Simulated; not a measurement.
Job for the program: R-B3LYP/def2-TZVPPD on H2S (SMILES S). Files ending in .json are basis or fitting sets from the Basis Set Exchange.

Input:
```yaml
crystal:
  periodic: [false, false, false]
  atoms:
    - {symbol: S, position_ang: [0.45933343, -0.12802745, -0.02943254]}
    - {symbol: H, position_ang: [0.27056481, 0.59534090, 1.08954442]}
    - {symbol: H, position_ang: [-0.85836715, -0.21638356, -0.26958854]}
basis:
  gaussian:
    orbitals: def2-TZVPPD.json
hamiltonian:
  xc: {name: B3LYP}
scf: {lower_state_search: off}
```

The head of its log:

```
WARN dft: RAYON_NUM_THREADS=1 ignored (pool sized by the plan → 1); use --threads N
Functional definition: B3LYP
these checks for a lower state are left out or cut short: stability, starts, cluster_reference, orbital_swaps, neighbouring_geometries, increment
integrals: 0.01 GiB planned
462 factors; their error is unknown
mean field: 0.17 GiB planned
mean field evaluation 1: about -10868.4329 eV, gradient 1.4e1 eV
mean field evaluation 2: about -10868.5307 eV, gradient 1.4e1 eV
```

Q: What total energy does the run end on?

A: -399.4280 hartree.
